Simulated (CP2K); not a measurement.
# HS (SMILES [SH]): a chain of runs, part 2 of 2

CP2K 2026.2. The steps go on from the part before.

## (4) Energy and gradient at UHF/TZVP-MOLOPT-PBE0-GTH (core potential, admm exchange PBEX, admm type ADMMS) (run 4)

Input file molecule.xyz:

```xyz
2

S      0.568010    -0.185670     0.292090
H     -0.568010     0.185670    -0.292090
```

Input file gas.inp:

```
&FORCE_EVAL
  METHOD Quickstep
  &DFT
    BASIS_SET_FILE_NAME BASIS_MOLOPT_UZH
    BASIS_SET_FILE_NAME BASIS_ADMM_UZH
    POTENTIAL_FILE_NAME POTENTIAL_UZH
    MULTIPLICITY 2
    UKS T
    &QS
      METHOD GPW
      EPS_DEFAULT 1.0E-10
    &END QS
    &MGRID
      CUTOFF 400
      REL_CUTOFF 50
      NGRIDS 4
    &END MGRID
    &POISSON
      PERIODIC NONE
      POISSON_SOLVER MULTIPOLE
    &END POISSON
    # SCF settings
    &SCF
      SCF_GUESS ATOMIC
      EPS_SCF 1.0E-06
      MAX_SCF 50
      &OT
        MINIMIZER CG
        PRECONDITIONER FULL_ALL
      &END OT
      &OUTER_SCF
        EPS_SCF 1.0E-06
        MAX_SCF 8
      &END OUTER_SCF
    &END SCF
    &XC
      &XC_FUNCTIONAL NONE
      &END XC_FUNCTIONAL
      &HF
        FRACTION 1
        &SCREENING
          EPS_SCHWARZ 1.0E-09
        &END SCREENING
        &MEMORY
          MAX_MEMORY 1050
        &END MEMORY
      &END HF
    &END XC
    &AUXILIARY_DENSITY_MATRIX_METHOD
      ADMM_TYPE ADMMS
      EXCH_CORRECTION_FUNC PBEX
    &END AUXILIARY_DENSITY_MATRIX_METHOD
    # extra output
    &PRINT
      &MOMENTS
        PERIODIC F
        REFERENCE COM
        MAX_MOMENT 1
      &END MOMENTS
      &MO_CUBES
        NLUMO 1
        NHOMO -1
        WRITE_CUBE F
      &END MO_CUBES
      &HIRSHFELD OFF
      &END HIRSHFELD
    &END PRINT
  &END DFT
  # atoms, cell and kinds
  &SUBSYS
    &CELL
      ABC 8.1 7.4 7.6
      PERIODIC NONE
    &END CELL
    &TOPOLOGY
      COORD_FILE_NAME molecule.xyz
      COORD_FILE_FORMAT XYZ
      &CENTER_COORDINATES
      &END CENTER_COORDINATES
    &END TOPOLOGY
    &KIND S
      BASIS_SET ORB TZVP-MOLOPT-PBE0-GTH-q6
      BASIS_SET AUX_FIT admm-tzp-q6
      POTENTIAL GTH-PBE0-q6
    &END KIND
    &KIND H
      BASIS_SET ORB TZVP-MOLOPT-PBE0-GTH-q1
      BASIS_SET AUX_FIT admm-tzp-q1
      POTENTIAL GTH-PBE0-q1
    &END KIND
  &END SUBSYS
  &PRINT
    &FORCES ON
    &END FORCES
  &END PRINT
&END FORCE_EVAL

&GLOBAL
  PROJECT_NAME gas
  RUN_TYPE ENERGY_FORCE
  PRINT_LEVEL MEDIUM
&END GLOBAL
```

Started as:

```bash
OMP_NUM_THREADS=1 cp2k.psmp -i gas.inp > gas.out 2>&1
```

What it wrote:

```text
CP2K| version string:                                       CP2K version 2026.2
 CP2K| Input file name                                                   gas.inp

 GLOBAL| Basis set file name                                    BASIS_MOLOPT_UZH
 GLOBAL| Potential file name                                       POTENTIAL_UZH
 GLOBAL| Coordinate file name                                       molecule.xyz
 GLOBAL| Method name                                                        CP2K
 GLOBAL| Project name                                                        gas
 GLOBAL| Run type                                                   ENERGY_FORCE
 GLOBAL| FFT library                                                       FFTW3
 GLOBAL| Diagonalization library                                       ScaLAPACK
 GLOBAL| Global print level                                               MEDIUM
 GLOBAL| Total number of message passing processes                             1
 GLOBAL| Number of threads for this process                                    1
 GLOBAL| CPU model name                          Intel(R) Xeon(R) Platinum 8488C

 CELL| Volume [angstrom^3]:                                           455.544000
 CELL| Vector a [angstrom]:       8.100     0.000     0.000   |a| =     8.100000
 CELL| Vector b [angstrom]:       0.000     7.400     0.000   |b| =     7.400000
 CELL| Vector c [angstrom]:       0.000     0.000     7.600   |c| =     7.600000
 CELL| Angle (b,c), alpha [degree]:                                    90.000000
 CELL| Angle (a,c), beta  [degree]:                                    90.000000
 CELL| Angle (a,b), gamma [degree]:                                    90.000000
 CELL| Numerically orthorhombic:                                             YES
 CELL| Periodicity                                                          NONE

 GENERATE|  Preliminary Number of Bonds generated:                             0
 GENERATE|  Achieved consistency in connectivity generation.

 PW_GRID| Information for grid number                                          1
 PW_GRID| Cutoff [a.u.]                                                     48.5
 PW_GRID| spherical cutoff:                                                   NO
 PW_GRID|   Bounds   1              0      49                Points:          50
 PW_GRID|   Bounds   2              0      49                Points:          50
 PW_GRID|   Bounds   3              0      49                Points:          50
 PW_GRID| Volume element (a.u.^3)  0.2459E-01     Volume (a.u.^3)      3074.1633
 PW_GRID| Grid span                                                    HALFSPACE

 DFT| Spin unrestricted (spin-polarized) Kohn-Sham calculation               UKS
 DFT| Multiplicity                                                             2
 DFT| Number of spin states                                                    2
 DFT| Charge                                                                   0
 DFT| Self-interaction correction (SIC)                                       NO
 DFT| Cutoffs: density                                              1.000000E-10
 DFT|          gradient                                             1.000000E-10
 DFT|          tau                                                  1.000000E-10
 DFT|          cutoff_smoothing_range                               0.000000E+00
 DFT| XC density smoothing                                                  NONE
 DFT| XC derivatives                                                          PW

 FUNCTIONAL| NO EXCHANGE-CORRELATION FUNCTIONAL USED.

 QS| Method:                                                                 GPW
 QS| Density plane wave grid type                        NON-SPHERICAL FULLSPACE
 QS| Number of grid levels:                                                    4
 QS| Density cutoff [a.u.]:                                                200.0
 QS| Multi grid cutoff [a.u.]: 1) grid level                               200.0
 QS|                           2) grid level                                66.7
 QS|                           3) grid level                                22.2
 QS|                           4) grid level                                 7.4
 QS| Grid level progression factor:                                          3.0
 QS| Relative density cutoff [a.u.]:                                        25.0
 QS| Interaction thresholds: eps_pgf_orb:                                1.0E-05
 QS|                         eps_filter_matrix:                          0.0E+00
 QS|                         eps_core_charge:                            1.0E-12
 QS|                         eps_rho_gspace:                             1.0E-10
 QS|                         eps_rho_rspace:                             1.0E-10
 QS|                         eps_gvg_rspace:                             1.0E-05
 QS|                         eps_ppl:                                    1.0E-02
 QS|                         eps_ppnl:                                   1.0E-07

 ADMM| Specific ADMM type specified                                        ADMMS
 ADMM| Density matrix purification method                                   NONE
 ADMM| Orbital projection with charge constrain
 ADMM| Use Merlot (2014) scaling model
 ADMM| eps_filter                                                0.000000000
 ADMM| Exchange functional in correction term                               PBEX

 ATOMIC KIND INFORMATION

  1. Atomic kind: S                                     Number of atoms:       1

     Orbital Basis Set                                   TZVP-MOLOPT-PBE0-GTH-q6

[... 173 lines left out ...]
  Decoupling Energy:                                               0.0000099029
[... 8 lines left out ...]
  Decoupling Energy:                                               0.0001751409
[... 7 lines left out ...]
  Decoupling Energy:                                               0.0000402202
[... 7 lines left out ...]
  Decoupling Energy:                                               0.0000000008
[... 7 lines left out ...]
  Decoupling Energy:                                               0.0000017800
[... 7 lines left out ...]
  Decoupling Energy:                                               0.0000031415
[... 7 lines left out ...]
  Decoupling Energy:                                               0.0000028209
[... 7 lines left out ...]
  Decoupling Energy:                                               0.0000028117
[... 7 lines left out ...]
  Decoupling Energy:                                               0.0000028341
[... 7 lines left out ...]
  Decoupling Energy:                                               0.0000028419
[... 7 lines left out ...]
  Decoupling Energy:                                               0.0000028244
[... 7 lines left out ...]
  Decoupling Energy:                                               0.0000028325
[... 7 lines left out ...]
  Decoupling Energy:                                               0.0000028215
[... 7 lines left out ...]
  Decoupling Energy:                                               0.0000028515
[... 7 lines left out ...]
  Decoupling Energy:                                               0.0000027227
[... 7 lines left out ...]
  Decoupling Energy:                                               0.0000027932
[... 7 lines left out ...]
  Decoupling Energy:                                               0.0000028387
[... 7 lines left out ...]
  Decoupling Energy:                                               0.0000028558
[... 7 lines left out ...]
  Decoupling Energy:                                               0.0000029563
[... 7 lines left out ...]
  Decoupling Energy:                                               0.0000023676
[... 7 lines left out ...]
  Decoupling Energy:                                               0.0000028500
[... 7 lines left out ...]
  Decoupling Energy:                                               0.0000028824
[... 7 lines left out ...]
  Decoupling Energy:                                               0.0000024067
[... 7 lines left out ...]
  Decoupling Energy:                                               0.0000027880
[... 7 lines left out ...]
  Decoupling Energy:                                               0.0000026459
[... 16 lines left out ...]
  Hartree energy:                                              11.36478940408663
[... 5 lines left out ...]
  outer SCF iter =    1 RMS gradient =   0.72E-04 energy =        -10.5615426188
[... 16 lines left out ...]
  Decoupling Energy:                                               0.0000026727
[... 7 lines left out ...]
  Decoupling Energy:                                               0.0000026567
[... 7 lines left out ...]
  Decoupling Energy:                                               0.0000026719
[... 7 lines left out ...]
  Decoupling Energy:                                               0.0000026709
[... 7 lines left out ...]
  Decoupling Energy:                                               0.0000026725
[... 7 lines left out ...]
  Decoupling Energy:                                               0.0000028345
[... 7 lines left out ...]
  Decoupling Energy:                                               0.0000024527
[... 7 lines left out ...]
  Decoupling Energy:                                               0.0000026134
[... 7 lines left out ...]
  Decoupling Energy:                                               0.0000026139
[... 1 line left out ...]
  Decoupling Energy:                                               0.0000026013
     - OT LS       0.86E+00    2.0                      -10.5615697689
  Decoupling Energy:                                               0.0000026028
    19 OT CG       0.86E+00    2.8     0.00001065       -10.5615697694 -2.36E-08
  Decoupling Energy:                                               0.0000025960
     - OT LS       0.11E+01    2.1                      -10.5615697789
  Decoupling Energy:                                               0.0000025941
    20 OT CG       0.11E+01    2.8     0.00001007       -10.5615697794 -1.00E-08
  Decoupling Energy:                                               0.0000026043
     - OT LS       0.16E+01    2.0                      -10.5615697912
  Decoupling Energy:                                               0.0000026091
    21 OT CG       0.16E+01    2.8     0.00001199       -10.5615697925 -1.32E-08
  Decoupling Energy:                                               0.0000025989
     - OT LS       0.16E+01    2.1                      -10.5615698107
  Decoupling Energy:                                               0.0000025991
    22 OT CG       0.16E+01    2.8     0.00001366       -10.5615698107 -1.82E-08
  Decoupling Energy:                                               0.0000025945
     - OT LS       0.22E+01    2.1                      -10.5615698410
  Decoupling Energy:                                               0.0000025927
    23 OT CG       0.22E+01    2.9     0.00002292       -10.5615698436 -3.28E-08
  Decoupling Energy:                                               0.0000026137
     - OT LS       0.22E+01    2.1                      -10.5615699377
  Decoupling Energy:                                               0.0000026140
    24 OT CG       0.22E+01    2.9     0.00003237       -10.5615699377 -9.41E-08
  Decoupling Energy:                                               0.0000025646
     - OT LS       0.20E+01    2.1                      -10.5615701015
  Decoupling Energy:                                               0.0000025701
    25 OT CG       0.20E+01    2.8     0.00004442       -10.5615701042 -1.67E-07
  Decoupling Energy:                                               0.0000026058
     - OT LS       0.13E+01    2.1                      -10.5615702455
  Decoupling Energy:                                               0.0000025931
    26 OT CG       0.13E+01    3.1     0.00004010       -10.5615703058 -2.02E-07
  Decoupling Energy:                                               0.0000026127
     - OT LS       0.12E+01    2.2                      -10.5615704606
  Decoupling Energy:                                               0.0000026115
    27 OT CG       0.12E+01    3.0     0.00003162       -10.5615704611 -1.55E-07
  Decoupling Energy:                                               0.0000025669
     - OT LS       0.11E+01    2.2                      -10.5615705501
  Decoupling Energy:                                               0.0000025703
    28 OT CG       0.11E+01    2.9     0.00002419       -10.5615705507 -8.96E-08
  Decoupling Energy:                                               0.0000025970
     - OT LS       0.78E+00    2.1                      -10.5615705806
  Decoupling Energy:                                               0.0000025890
    29 OT CG       0.78E+00    2.8     0.00001264       -10.5615705873 -3.66E-08
  Decoupling Energy:                                               0.0000025918
     - OT LS       0.89E+00    2.0                      -10.5615705985
  Decoupling Energy:                                               0.0000025921
    30 OT CG       0.89E+00    2.7     0.00000749       -10.5615705987 -1.14E-08
  Decoupling Energy:                                               0.0000025843
     - OT LS       0.99E+00    2.1                      -10.5615706031
  Decoupling Energy:                                               0.0000025834
    31 OT CG       0.99E+00    2.8     0.00000557       -10.5615706032 -4.46E-09
  Decoupling Energy:                                               0.0000025902
     - OT LS       0.84E+00    2.1                      -10.5615706052
  Decoupling Energy:                                               0.0000025892
    32 OT CG       0.84E+00    2.8     0.00000338       -10.5615706053 -2.11E-09
  Decoupling Energy:                                               0.0000025892
     - OT LS       0.11E+01    2.3                      -10.5615706062
  Decoupling Energy:                                               0.0000025892
    33 OT CG       0.11E+01    3.2     0.00000237       -10.5615706063 -9.80E-10
  Decoupling Energy:                                               0.0000025860
     - OT LS       0.12E+01    2.3                      -10.5615706068
  Decoupling Energy:                                               0.0000025856
    34 OT CG       0.12E+01    3.2     0.00000250       -10.5615706068 -5.46E-10
  Decoupling Energy:                                               0.0000025886
     - OT LS       0.15E+01    2.3                      -10.5615706075
  Decoupling Energy:                                               0.0000025892
    35 OT CG       0.15E+01    3.1     0.00000284       -10.5615706075 -7.34E-10
  Decoupling Energy:                                               0.0000025899
     - OT LS       0.26E+01    2.3                      -10.5615706089
  Decoupling Energy:                                               0.0000025904
    36 OT CG       0.26E+01    3.1     0.00000440       -10.5615706092 -1.68E-09
  Decoupling Energy:                                               0.0000025777
     - OT LS       0.16E+01    2.2                      -10.5615706106
  Decoupling Energy:                                               0.0000025827
    37 OT CG       0.16E+01    3.1     0.00000573       -10.5615706117 -2.44E-09
  Decoupling Energy:                                               0.0000025884
     - OT LS       0.22E+01    2.3                      -10.5615706170
  Decoupling Energy:                                               0.0000025907
    38 OT CG       0.22E+01    3.2     0.00000879       -10.5615706175 -5.87E-09
```

Run time: 7.1 min. Hardware: 1 thread of Intel Xeon Platinum 8488C (Sapphire Rapids), shared host.

The run was cut off at its time limit.

## (5) All runs side by side

| run | level | ri exchange | admm basis | energy (Eh) | wall time |
| --- | --- | --- | --- | --- | --- |
| 1 | UHF/TZVP-MOLOPT-PBE0-GTH (core potential) | – | – | not converged | 3.4 min |
| 2 | UHF/TZVP-MOLOPT-PBE0-GTH (core potential, ri exchange RHO) | RHO | – | -10.554264 | 48 s |
| 3 | UHF/TZVP-MOLOPT-PBE0-GTH (core potential, admm exchange PBEX, admm type ADMM2) | – | admm-dzp | timeout | 7 min |
| 4 | UHF/TZVP-MOLOPT-PBE0-GTH (core potential, admm exchange PBEX, admm type ADMMS) | – | admm-tzp | timeout | 7.1 min |

## (6) Outcome

What follows sums up all 2 parts.

| quantity | value |
| --- | --- |
| run 2, UHF/TZVP-MOLOPT-PBE0-GTH: total energy | -10.55426 Eh |
| run 2, UHF/TZVP-MOLOPT-PBE0-GTH: dipole moment | 0.96 D |
| run 2, UHF/TZVP-MOLOPT-PBE0-GTH: HOMO energy (highest over α and β) | -10.21 eV |
| run 2, UHF/TZVP-MOLOPT-PBE0-GTH: LUMO energy (lowest over α and β) | 0.34 eV |
| run 2, UHF/TZVP-MOLOPT-PBE0-GTH: ⟨S²⟩ | 0.762 |
| run 2, UHF/TZVP-MOLOPT-PBE0-GTH: largest force on an atom | 0.007 eV/Å |

All runs together took 18 min, the longest 7.1 min. 3 of the 4 runs did not end normally.
